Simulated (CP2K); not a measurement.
# A workflow on BHSCl (SMILES S[B]Cl)

Aim: a geometry optimisation (doublet BHSCl, GFN0-xTB), then energy and forces (singlet BHSCl−, GFN0-xTB), then a geometry optimisation (singlet BHSCl−, GFN0-xTB), then energy and forces (doublet BHSCl, GFN0-xTB) of BClHS. 

The results are computed with CP2K 2026.2.

3 further runs of the same task are left out: 3 set aside as unsound or not needed.

### 1 The molecule

The species is BHSCl (4 atoms), meant as a doublet with charge 0. SMILES: `S[B]Cl`. The coordinates come from a PBE0-D4/def2-TZVP relaxation. The run starts from this shape.

Bond lengths: S1–B2 1.766 Å, B2–Cl3 1.722 Å, S1–H4 1.344 Å. Angles: S1–B2–Cl3 124.8°, B2–S1–H4 96.3°.

### 2 A structure relaxation at GFN0-xTB (run 1)

Contents of job.inp:

```
&GLOBAL
 PROJECT_NAME job
 RUN_TYPE GEO_OPT
 PRINT_LEVEL LOW
&END GLOBAL

! ionic moves
&MOTION
 &GEO_OPT
  OPTIMIZER BFGS
  MAX_ITER 100
  MAX_FORCE 4.5E-04
  RMS_FORCE 3.0E-04
 &END GEO_OPT
 &PRINT
  &TRAJECTORY
   &EACH
    GEO_OPT 1
   &END EACH
  &END TRAJECTORY
  &FORCES ON
   &EACH
    GEO_OPT 1
   &END EACH
  &END FORCES
  &RESTART OFF
  &END RESTART
  &RESTART_HISTORY OFF
  &END RESTART_HISTORY
 &END PRINT
&END MOTION

&FORCE_EVAL
 METHOD QS
 &DFT
  MULTIPLICITY 2
  LSD T
  &QS
   METHOD XTB
   EPS_DEFAULT 1.0E-10
   &XTB
    GFN_TYPE 0
    CHECK_ATOMIC_CHARGES F
   &END XTB
  &END QS
  &POISSON
   PERIODIC NONE
   POISSON_SOLVER ANALYTIC
  &END POISSON
  ! SCF settings
  &SCF
   SCF_GUESS ATOMIC
   EPS_SCF 1.0E-06
   MAX_SCF 150
   ADDED_MOS 8
   &DIAGONALIZATION
    ALGORITHM STANDARD
   &END DIAGONALIZATION
   &MIXING
    METHOD DIRECT_P_MIXING
    ALPHA 0.4
   &END MIXING
  &END SCF
  &PRINT
   &MOMENTS
    PERIODIC F
    REFERENCE COM
    MAX_MOMENT 1
   &END MOMENTS
   &MULLIKEN OFF
   &END MULLIKEN
   &HIRSHFELD OFF
   &END HIRSHFELD
  &END PRINT
 &END DFT
 ! structure
 &SUBSYS
  &CELL
   ABC 15.8 13.4 13
   PERIODIC NONE
  &END CELL
  &COORD
   S      8.572000     5.997450     6.979350
   B      7.706000     7.262250     6.102150
   Cl     5.991500     7.402550     6.020650
   H      9.808500     6.423650     6.669350
  &END COORD
 &END SUBSYS
&END FORCE_EVAL
```

Started as:

```sh
$ OMP_NUM_THREADS=1 cp2k.psmp -i job.inp -o job.out
```

The log of the run (excerpt; [...] marks lines left out):

```text
CP2K| version string:                                       CP2K version 2026.2
[...]
 GLOBAL| Method name                                                        CP2K
[...]
 GLOBAL| Run type                                                        GEO_OPT
[...]
                             - Atoms:                                          4
[...]
                             - Spherical basis functions:                     24
[...]
 Number of electrons:                                                          9
[...]
 ENERGY| Total FORCE_EVAL ( QS ) energy [hartree]             -9.377266794461750
[...]
 OPT| Step number                                                              0
[...]
 OPT| Total energy [hartree]                                       -9.3772667945
[...]
 OPT| Step number                                                              4
[...]
 OPT| Total energy [hartree]                                       -9.3776463795
[...]
 OPT| Step number                                                              5
[...]
 OPT| Total energy [hartree]                                       -9.3776471594
[...]
 ***                    GEOMETRY OPTIMIZATION COMPLETED                      ***
[...]
 TB_DIPOLE| Moment [Debye]          2.16204221       1.57602536      -1.12401285
 TB_DIPOLE| Derivative [a.u.]       0.00000000       0.00000000       0.00000000
 ENERGY| Total FORCE_EVAL ( QS ) energy [hartree]             -9.377647159414822
[...]
```

Run time: 0.5 s. Hardware: 1 thread of Arm Neoverse N1, shared host; peak memory 0.14 GiB.

Step by step:

```
step  energy from the first frame kept (eV)  largest force (eV/Å)
   1                                 0.0000                0.2502
   2                                -0.0033                0.1154
   3                                -0.0042                0.0694
   4                                -0.0044                0.0283
   5                                -0.0045                0.0218
   6                                -0.0045                0.0218
```

After the run. Bond lengths: S1–B2 1.743 Å, B2–Cl3 1.715 Å, S1–H4 1.342 Å. Angles: S1–B2–Cl3 128.9°, B2–S1–H4 96.4°.

### 3 The singlet anion: energy and forces at GFN0-xTB (run 2)

Contents of run.inp:

```
&global
  project_name run
  run_type ENERGY_FORCE
  print_level MEDIUM
&end global
&force_eval
  method QUICKSTEP
  &dft
    charge -1
    &qs
      method XTB
      eps_default 1.0E-10
      &xtb
        gfn_type 0
        check_atomic_charges F
      &end xtb
    &end qs
    &poisson
      periodic NONE
      poisson_solver ANALYTIC
    &end poisson
    &scf
      scf_guess ATOMIC
      eps_scf 1.0E-06
      max_scf 150
      added_mos 2
      &diagonalization
        algorithm STANDARD
      &end diagonalization
      &mixing
        method DIRECT_P_MIXING
        alpha 0.4
      &end mixing
      &smear ON
        method FERMI_DIRAC
        electronic_temperature [K] 300
      &end smear
    &end scf
    &print
      &moments
        periodic F
        reference COM
        max_moment 1
      &end moments
      &mo ON
        energies T
        occupation_numbers T
        ndigits 6
        &each
          qs_scf 0
        &end each
        add_last NUMERIC
      &end mo
      &hirshfeld OFF
      &end hirshfeld
    &end print
  &end dft
  &subsys
    &cell
      abc 15.8 13.4 13
      periodic NONE
    &end cell
    &coord
      S      8.584120     5.981646     6.990435
      B      7.691458     7.212092     6.137646
      Cl     5.993890     7.418354     6.009565
      H      9.806110     6.429809     6.665062
    &end coord
  &end subsys
  &print
    &forces ON
    &end forces
  &end print
&end force_eval
```

Started as:

```sh
$ OMP_NUM_THREADS=1 cp2k.psmp -i run.inp -o run.out
```

The log of the run (excerpt; [...] marks lines left out):

```text
CP2K| version string:                                       CP2K version 2026.2
[...]
 GLOBAL| Method name                                                        CP2K
[...]
 GLOBAL| Run type                                                   ENERGY_FORCE
[...]
                             - Atoms:                                          4
[...]
                             - Spherical basis functions:                     24
[...]
 Number of electrons:                                                         18
[...]
 ENERGY| Total FORCE_EVAL ( QS ) energy [hartree]            -10.715344882939531
 FORCES| Atomic forces [hartree/bohr]
 FORCES|   Atom     x               y               z               |f|
 FORCES|      1 -7.35771092E-03 -3.67431148E-02  2.57913684E-02   4.54905164E-02
 FORCES|      2  4.01744661E-02  2.88410059E-02 -2.05741060E-02   5.35638422E-02
 FORCES|      3 -4.67678155E-02 -1.20196041E-03  1.28974038E-03   4.68010332E-02
 FORCES|      4  1.39510603E-02  9.10406927E-03 -6.50700279E-03   1.78845533E-02
 FORCES| Sum     1.73472348E-18  4.68375339E-17 -4.33680869E-18
 FORCES| Total atomic force                                       4.70698603E-17
[...]
```

It took 0.42 s on 1 thread of Arm Neoverse N1, shared host; peak memory 0.14 GiB.

[end of part 1 of 3]
